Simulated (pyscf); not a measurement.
# Routes from H₃C–CH₂–NH₂ + H•

Candidate steps break at most two bonds and form at most two. Each was searched with GFN2-xTB (tblite) first. Single points on ωB97X-D3(BJ)/def2-SVP structures (PySCF, gas phase). Energies: ωB97M-D3(BJ)/def2-TZVP, kcal/mol, from the separated reactants, doublet surface; ΔG‡ with ideal gas, 1 atm, RRHO with modes under 100 cm⁻¹ raised to 100, one conformer, R ln 2 for chiral ones without a mode under 150 cm⁻¹.

| products | type | ΔE‡ | ΔE | ΔG‡ 298 K | ΔG‡ 900 K | ν‡ (cm⁻¹) |
|---|---|---|---|---|---|---|
| •H₂C–CH₃ + NH₃ | substitution at N | 22.9 | -22.1 | 29.5 | 43.5 | 1651i |
| H₃C–NH₂ + CH₃• | substitution at C | 41.3 | -10.4 | 47.8 | 62.1 | 1552i |

Candidates for which no direct saddle was found, with how the search ended (this doesn't prove that none exists):
- H₃C–CH₂–NH• + H₂: search ended without exactly one imaginary mode

Abstraction by the radical was not located in this set and often lies lower. Plain bond fissions and candidates not yet searched are not listed, and one of them may be faster. Each barrier is that of the saddle found; lower ones may exist.
